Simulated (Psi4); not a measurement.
# NSF3 (thiazyl trifluoride) at PBE/def2-SVPD

What is the vertical singlet–triplet gap of NSF3 (thiazyl trifluoride) at PBE/def2-SVPD? 

The results are computed with Psi4 1.11.

18 further runs of the same task are left out: 18 that didn't finish. Runs told in other sessions of the task aren't counted.

### Step 1. The molecule

The species is NSF3 (5 atoms), meant as a singlet with charge 0. SMILES: `N#S(F)(F)F`. The shape is that of a PBE0-D4/def2-TZVP optimisation.

Bond lengths: N1–S2 1.409 Å, S2–F3 1.555 Å, S2–F4 1.555 Å, S2–F5 1.555 Å. Angles: N1–S2–F3 122.6°, N1–S2–F4 122.6°, N1–S2–F5 122.6°, F3–S2–F4 93.7°, F3–S2–F5 93.7°, F4–S2–F5 93.7°.

### Step 2. The energy at PBE/def2-SVPD

Contents of f3ns.json:

```json
{
 "schema_name": "qcschema_input",
 "schema_version": 1,
 "molecule": {
  "schema_name": "qcschema_molecule",
  "schema_version": 2,
  "symbols": ["N", "S", "F", "F", "F"],
  "geometry": [-0.66070494, -0.00784236, 3.00727236, -0.08945963, -0.00105825, 0.40721708, 1.93388902, -1.77501975, -0.77286019, -2.09498818, -0.60019591, -1.65490876, 0.91124483, 2.38409738, -0.9867205],
  "molecular_charge": 0,
  "molecular_multiplicity": 1,
  "fix_symmetry": "c1",
  "fix_com": true,
  "fix_orientation": true
 },
 "driver": "energy",
 "model": {
  "method": "pbe",
  "basis": "def2-SVPD"
 },
 "keywords": {
  "reference": "rks",
  "puream": true,
  "e_convergence": 1e-09,
  "d_convergence": 1e-08,
  "scf_type": "pk",
  "dft_radial_points": 99,
  "dft_spherical_points": 590,
  "scf_properties": ["WIBERG_LOWDIN_INDICES", "DIPOLE", "QUADRUPOLE"]
 }
}
```

Command:

```sh
psi4 --qcschema f3ns.json -n 1 --memory 2200MB
```

stdout:

```text
Psi4 1.11 release

   => Loading Basis Set <=

    Name: DEF2-SVPD
    Role: ORBITAL
    Keyword: BASIS

         ---------------------------------------------------------
                                   SCF
                              RKS Reference
                        1 Threads,   2098 MiB Core
         ---------------------------------------------------------

  ==> Geometry <==

    Molecular point group: c1
    Full point group: C1

    Geometry (in Bohr), charge = 0, multiplicity = 1:

       Center              X                  Y                   Z               Mass
    ------------   -----------------  -----------------  -----------------  -----------------
         N           -0.660704940000    -0.007842360000     3.007272360000    14.003074004430
         S           -0.089459630000    -0.001058250000     0.407217080000    31.972071174400
         F            1.933889020000    -1.775019750000    -0.772860190000    18.998403162730
         F           -2.094988180000    -0.600195910000    -1.654908760000    18.998403162730
         F            0.911244830000     2.384097380000    -0.986720500000    18.998403162730

  Running in c1 symmetry.

  Rotational constants: A =      0.17230  B =      0.15420  C =      0.15420 [cm^-1]
  Rotational constants: A =   5165.56472  B =   4622.85458  C =   4622.81821 [MHz]
  Nuclear repulsion =  284.226728961951039

  Charge       = 0
  Multiplicity = 1
  Electrons    = 50
  Nalpha       = 25
  Nbeta        = 25

  ==> Algorithm <==

  SCF Algorithm Type is PK.
  DIIS enabled.
  MOM disabled.
  Fractional occupation disabled.
  Guess Type is SAD.
  Energy threshold   = 1.00e-09
  Density threshold  = 1.00e-08
  Integral threshold = 1.00e-12

  ==> Primary Basis <==

  Basis Set: DEF2-SVPD
    Blend: DEF2-SVPD
    Number of shells: 46
    Number of basis functions: 116
    Number of Cartesian functions: 126
    Spherical Harmonics?: true
    Max angular momentum: 2

  ==> DFT Potential <==

   => LibXC <=

    Version 7.1.2

   => Composite Functional: PBE <=

    PBE GGA Exchange-Correlation Functional

    Deriv               =              1
    GGA                 =           TRUE
    Meta                =          FALSE

    Exchange Hybrid     =          FALSE
    MP2 Hybrid          =          FALSE

   => Exchange Functionals <=

    1.0000     XC_GGA_X_PBE

   => Correlation Functionals <=

    1.0000     XC_GGA_C_PBE

   => LibXC Density Thresholds  <==

    XC_GGA_C_PBE:  1.00E-12
    XC_GGA_X_PBE:  1.00E-15

   => Molecular Quadrature <=

    Radial Scheme          =       TREUTLER
    Pruning Scheme         =           NONE
    Nuclear Scheme         =       TREUTLER

    Blocking Scheme        =         OCTREE
    BS radius alpha        =              1
    Pruning alpha          =              1
    Radial Points          =             99
    Spherical Points       =            590
    Total Points           =         283178
    Total Blocks           =           2126
    Max Points             =            256
    Max Functions          =            114
    Weights Tolerance      =       1.00E-15

  ==> Integral Setup <==

  Using in-core PK algorithm.
   Calculation information:
      Number of atoms:                   5
      Number of AO shells:              46
      Number of primitives:             80
      Number of atomic orbitals:       126
      Number of basis functions:       116

      Integral cutoff                 1.00e-12
      Number of threads:                 1

  Performing in-core PK
  Using 46056582 doubles for integral storage.
  We computed 567637 shell quartets total.
  Whereas there are 584821 unique shell quartets.

  ==> DiskJK: Disk-Based J/K Matrices <==

    J tasked:                  Yes
    K tasked:                   No
    wK tasked:                  No
    Memory [MiB]:             1381
    Schwarz Cutoff:          1E-12

  Cached 20.0% of DFT collocation blocks in 0.163 [GiB].

  Minimum eigenvalue in the overlap matrix is 1.0906031293E-03.
  Reciprocal condition number of the overlap matrix is 1.4852322367E-04.
    Using symmetric orthogonalization.

  ==> Pre-Iterations <==

  SCF Guess: Superposition of Atomic Densities via on-the-fly atomic UHF (no occupation information).

   -------------------------
    Irrep   Nso     Nmo
   -------------------------
     A        116     116
   -------------------------
    Total     116     116
   -------------------------

  ==> Iterations <==

                        Total Energy        Delta E     RMS |[F,P]|

   @RKS iter SAD:  -751.91746387428577   -7.51917e+02   0.00000e+00
   @RKS iter   1:  -751.03754048129952    8.79923e-01   8.56968e-03 DIIS/ADIIS
   @RKS iter   2:  -746.88998462771508    4.14756e+00   2.15636e-02 DIIS/ADIIS
   @RKS iter   3:  -751.30256284136863   -4.41258e+00   5.83202e-03 DIIS/ADIIS
   @RKS iter   4:  -751.42187034915355   -1.19308e-01   2.83915e-03 DIIS/ADIIS
   @RKS iter   5:  -751.45616845146481   -3.42981e-02   6.39336e-04 DIIS/ADIIS
   @RKS iter   6:  -751.45847133756695   -2.30289e-03   1.35268e-04 DIIS/ADIIS
   @RKS iter   7:  -751.45859838759543   -1.27050e-04   1.79474e-05 DIIS
   @RKS iter   8:  -751.45860005212251   -1.66453e-06   5.00294e-06 DIIS
   @RKS iter   9:  -751.45860018157032   -1.29448e-07   1.55227e-06 DIIS
   @RKS iter  10:  -751.45860019653992   -1.49696e-08   1.45780e-07 DIIS
   @RKS iter  11:  -751.45860019660779   -6.78710e-11   9.41401e-08 DIIS
   @RKS iter  12:  -751.45860019664906   -4.12683e-11   1.30672e-08 DIIS
   @RKS iter  13:  -751.45860019664906    0.00000e+00   1.10366e-09 DIIS
  Energy and wave function converged.

  ==> Post-Iterations <==

   Electrons on quadrature grid:
      Ntotal   =   50.0000012508 ; deviation = 1.251e-06

    Orbital Energies [Eh]
    ---------------------

    Doubly Occupied:

       1A    -88.347152     2A    -24.365611     3A    -24.365507
       4A    -24.365506     5A    -14.030228     6A     -7.954699
       7A     -5.980745     8A     -5.980745     9A     -5.979796
      10A     -1.265392    11A     -1.173036    12A     -1.173035
      13A     -0.902111    14A     -0.684766    15A     -0.592954
      16A     -0.592954    17A     -0.502963    18A     -0.484117
      19A     -0.484115    20A     -0.439368    21A     -0.439367
      22A     -0.422015    23A     -0.360597    24A     -0.307819
      25A     -0.307818

    Virtual:

      26A     -0.096166    27A     -0.020076    28A     -0.020075
      29A      0.013013    30A      0.036714    31A      0.036714
      32A      0.038448    33A      0.110206    34A      0.123558
      35A      0.123559    36A      0.136071    37A      0.136071
      38A      0.139266    39A      0.196466    40A      0.220357
      41A      0.220358    42A      0.222626    43A      0.234666
      44A      0.234668    45A      0.277823    46A      0.291569
      47A      0.291570    48A      0.303272    49A      0.333564
      50A      0.376180    51A      0.376183    52A      0.379163
      53A      0.408485    54A      0.408487    55A      0.517780
      56A      0.517782    57A      0.561891    58A      0.561892
      59A      0.562014    60A      0.586981    61A      0.611072
      62A      0.611074    63A      0.635197    64A      0.681790
      65A      0.681794    66A      0.717542    67A      0.717544
      68A      0.781653    69A      0.781655    70A      0.786226
      71A      0.802648    72A      0.889086    73A      0.889088
      74A      0.926969    75A      0.959725    76A      0.959728
      77A      1.005435    78A      1.076235    79A      1.076237
      80A      1.121452    81A      1.179985    82A      1.179988
      83A      1.258582    84A      1.276555    85A      1.434772
      86A      1.434774    87A      1.497457    88A      1.564161
      89A      1.565844    90A      1.565850    91A      1.797142
      92A      1.797144    93A      1.819154    94A      2.042433
      95A      2.042441    96A      2.282712    97A      2.297561
      98A      2.297561    99A      2.405968   100A      2.405969
     101A      2.984439   102A      3.112781   103A      3.126182
     104A      3.126186   105A      3.149800   106A      3.157552
     107A      3.166911   108A      3.166912   109A      3.174281
     110A      3.174281   111A      3.266763   112A      3.266768
     113A      3.267264   114A      3.404403   115A      3.523703
     116A      3.523704

    Final Occupation by Irrep:
              A
    DOCC [    25 ]
    NA   [    25 ]
    NB   [    25 ]

  @RKS Final Energy:  -751.45860019664906

   => Energetics <=

    Nuclear Repulsion Energy =            284.2267289619510393
    One-Electron Energy =               -1603.2614842004356888
    Two-Electron Energy =                 631.0371081633504673
    DFT Exchange-Correlation Energy =     -63.4609531215148976
    Empirical Dispersion Energy =           0.0000000000000000
    VV10 Nonlocal Energy =                  0.0000000000000000
    Total Energy =                       -751.4586001966490585

Computation Completed

Properties will be evaluated at   0.000000,   0.000000,   0.000000 [a0]

Properties computed using the SCF density matrix

 Multipole Moments:

 ------------------------------------------------------------------------------------
     Multipole            Electronic (a.u.)      Nuclear  (a.u.)        Total (a.u.)
 ------------------------------------------------------------------------------------

 L = 1.  Multiply by 2.5417464519 to convert [e a0] to [Debye]
 Dipole X            :         -0.5373205            0.6950224            0.1577019
 Dipole Y            :         -0.0062294            0.0081070            0.0018776
 Dipole Z            :          2.4462643           -3.1640252           -0.7177610
 Magnitude           :                                                    0.7348838

 L = 2.  Multiply by 1.3450342976 to convert [e a0^2] to [Debye ang]
 Quadrupole XX       :       -108.2813364           83.8171897          -24.4641467
 Quadrupole XY       :         -0.0146576            0.0126620           -0.0019956
 Quadrupole XZ       :          5.6008591           -4.8321092            0.7687499
 Quadrupole YY       :       -107.0493522           82.7541035          -24.2952487
 Quadrupole YZ       :          0.0670342           -0.0579195            0.0091148
 Quadrupole ZZ       :       -132.5402928          104.7459003          -27.7943925
 Traceless XX        :          7.6756574           -6.6218748            1.0537826
 Traceless YY        :          8.9076416           -7.6849610            1.2226806
 Traceless ZZ        :        -16.5832990           14.3068358           -2.2764632

 ------------------------------------------------------------------------------------

  Wiberg Bond Indices using Orthogonal Lowdin Orbitals:

  Irrep: 1 Size: 5 x 5

                 1                   2                   3                   4                   5

    1     0.00000000000000     2.83594115487616     0.32699349436134     0.32699694621904     0.32699087229745
    2     2.83594115487616     0.00000000000000     1.45115865847420     1.45115561666746     1.45116250420269
    3     0.32699349436134     1.45115865847420     0.00000000000000     0.33270942257760     0.33272073891327
    4     0.32699694621904     1.45115561666746     0.33270942257760     0.00000000000000     0.33271548038258
    5     0.32699087229745     1.45116250420269     0.33272073891327     0.33271548038258     0.00000000000000

  Atomic Valences:

 #  #
 Irrep: 1
      1:    3.816922467753989
      2:    7.189417934220512
      3:    2.443582314326407
      4:    2.443577465846682
      5:    2.443589595795983

	total time  =         14 seconds =       0.23 minutes

    Psi4 run time: 0:00:13.49
```

The result, in JSON:

```text
{
 "driver": "energy",
 "model": {
  "method": "pbe",
  "basis": "def2-SVPD"
 },
 "success": true,
 "return_result": -751.4586001966491,
 "properties": {
  "calcinfo_nbasis": 116,
  "calcinfo_nmo": 116,
  "calcinfo_nalpha": 25,
  "calcinfo_nbeta": 25,
  "calcinfo_natom": 5,
  "nuclear_repulsion_energy": 284.22672896195104,
  "return_energy": -751.4586001966491,
  "scf_one_electron_energy": -1603.2614842004357,
  "scf_two_electron_energy": 631.0371081633505,
  "scf_xc_energy": -63.4609531215149,
  "scf_dipole_moment": [0.1577018994141408, 0.001877558643273769, -0.717760987235871],
  "scf_total_energy": -751.4586001966491,
  "scf_iterations": 13
 }
}
```

Wall time 14 s (1 thread of Intel Xeon 6975P-C (Granite Rapids), shared host); peak memory 0.73 GiB.

(Part 1 of 2 ends here.)
